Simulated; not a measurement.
Rock-salt SrSe

Level of theory: PBEsol (plane waves, PAW).

Settings: plane-wave cutoff 520 eV, 10×10×10 k mesh, Fermi–Dirac smearing 0.01 eV, scalar-relativistic PAW data made under PBE.

Cell (relaxed at this level):

```cif
data_SeSr
_chemical_formula_sum 'Sr1 Se1'
_space_group_name_H-M_alt 'P 1'
_space_group_IT_number 1
_cell_length_a 4.38126
_cell_length_b 4.38126
_cell_length_c 4.38126
_cell_angle_alpha 60.000
_cell_angle_beta 60.000
_cell_angle_gamma 60.000
loop_
_space_group_symop_operation_xyz
  'x, y, z'
loop_
_atom_site_label
_atom_site_type_symbol
_atom_site_fract_x
_atom_site_fract_y
_atom_site_fract_z
_atom_site_occupancy
Sr1 Sr 0.00000 0.00000 0.00000 1
Se1 Se 0.50000 0.50000 0.50000 1
```

```
Property                                       Result
-------------------------------------------  --------
bulk modulus                                 45.4 GPa
band gap                                      2.04 eV
smallest direct gap on the k points sampled   2.63 eV
Γ–Γ gap                                       2.93 eV
pressure derivative B′ of the bulk modulus        4.3
```

Spin–orbit coupling is not included.

Static lattice: no zero-point or thermal effects.
